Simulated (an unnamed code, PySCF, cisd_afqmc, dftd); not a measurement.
System: CH3NO, charge 0, singlet. CH3NO (SMILES O=CN).
B3LYP-D3(BJ)/def2-TZVP minimum from the unnamed code:
```
C
O 1 1.2093
N 1 1.3564 2 124.95
H 3 1.0045 1 121.30 2 180.00
H 3 1.0072 4 119.31 1 180.00
H 1 1.1056 2 122.73 3 180.00
```
Charge 0, spin multiplicity 1.

Quantity: enthalpy of formation at 298 K (by atomisation, with ideal-gas terms from PySCF's Hessian at B3LYP-D3(BJ)/def2-TZVP and the atoms' measured values of the G2/97 table; no spin-orbit terms), in kJ/mol. UHF or UKS for unpaired electrons; spin-orbit terms are left out. Cores are frozen in correlated methods. Rows without X2C or -DK are non-relativistic. AFQMC/CISD: phaseless, guided by CISD from CCSD amplitudes; bars are statistical, one sigma. Outlying blocks are dropped, and bars are widened where a walk drifts. Over all cases where full CI ran beside it in this data, AFQMC minus full CI had a median of +0.1 mEh and passed +0.4 mEh in a tenth of the cases. CBS(X,Y): correlation extrapolated as X^-3, Hartree-Fock from the larger set (Q,5: extrapolated as (X+1)exp(-9√X)). A bracket is a step between two methods taken in the basis named. The functionals are non-relativistic, so their misses hold any scalar relativity. Double hybrids freeze cores in their MP2 part. 'core' is core correlation in cc-pwCVTZ, 'X2C' scalar relativity in cc-pVTZ-DK, both at CCSD(T). Where a partner has so few electrons that a lower coupled-cluster level is exact, that level stands in.

Measured: -46.3 kcal/mol, -193.9 kJ/mol (CRC Handbook, as tabulated in the package chemicals); atomic spin-orbit terms, which the calculations lack, would raise the computed values.

| level | program | enthalpy of formation at 298 K (kJ/mol) | error against that value |
|---|---|---|---|
| HF/CBS(cc-pVQZ,cc-pV5Z) | unnamed code | 606.3 | 800.2 |
| PBE/def2-TZVPD | unnamed code | -285.9 | -92.0 |
| r2SCAN-D4/def2-TZVPD | unnamed code + dftd4 | -192.7 | 1.2 |
| r2SCAN/def2-TZVPD | unnamed code | -191.3 | 2.6 |
| B3LYP/def2-TZVPD | unnamed code | -194.9 | -1.0 |
| PBE0-D3(BJ)/def2-TZVPD | unnamed code + dftd3 | -201.3 | -7.4 |
| r2SCANh/def2-TZVPD | unnamed code | -163.2 | 30.7 |
| B2PLYP-D3(BJ)/def2-TZVPD | unnamed code + dftd3 | -177.0 | 16.9 |
| B2GP-PLYP-D3(BJ)/def2-TZVPD | unnamed code + dftd3 | -159.3 | 34.6 |
| CCSD/cc-pV5Z | unnamed code | -115.0 | 78.9 |
| CCSD(T)/CBS(cc-pVQZ,cc-pV5Z) + core + X2C | unnamed code | -189.2 | 4.7 |
| CCSDT(Q)/cc-pVDZ | unnamed code | 35.0 | 228.9 |
| AFQMC/CISD/cc-pVTZ | cisd_afqmc | -107.6 ± 1.4 | 86.3 |
| CCSD(T)/CBS(cc-pVQZ,cc-pV5Z) + [AFQMC/CISD - CCSD(T)]/cc-pVDZ + core + X2C | unnamed code + cisd_afqmc | -193.7 ± 0.8 | 0.2 |
| CCSD(T)/CBS(cc-pVQZ,cc-pV5Z) + [CCSDT(Q) - CCSD(T)]/cc-pVDZ + core + X2C | unnamed code | -192.9 | 1.0 |
